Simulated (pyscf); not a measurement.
Structures and frequencies: ωB97X-D3(BJ)/def2-SVP in PySCF.

**Question.** How much does it cost (ΔH, 298 K, ωB97M-D3(BJ)/def2-TZVP) to split O=CH–O–In(OH)–OH at its C–O bond into •HC=O + •O–In(OH)–OH, starting from the conformer whose C=O oxygen points away from indium?

**Answer.** C–O to •HC=O + •O–In(OH)–OH: 105.2 kcal/mol. The 7 functionals that were run give +102.4 (B3LYP-D3(BJ)) to +108.7 kcal/mol (M06-2X). A parent whose C=O oxygen also binds to indium was not run; it may well lie lower, which would raise the cost. The radicals are drawn with the spin at the cut bond; how far it spreads was not checked. Other isomers of •O–In(OH)–OH were not searched in full and may lie lower. Elements past Kr carry the def2 core potentials, without spin-orbit coupling.
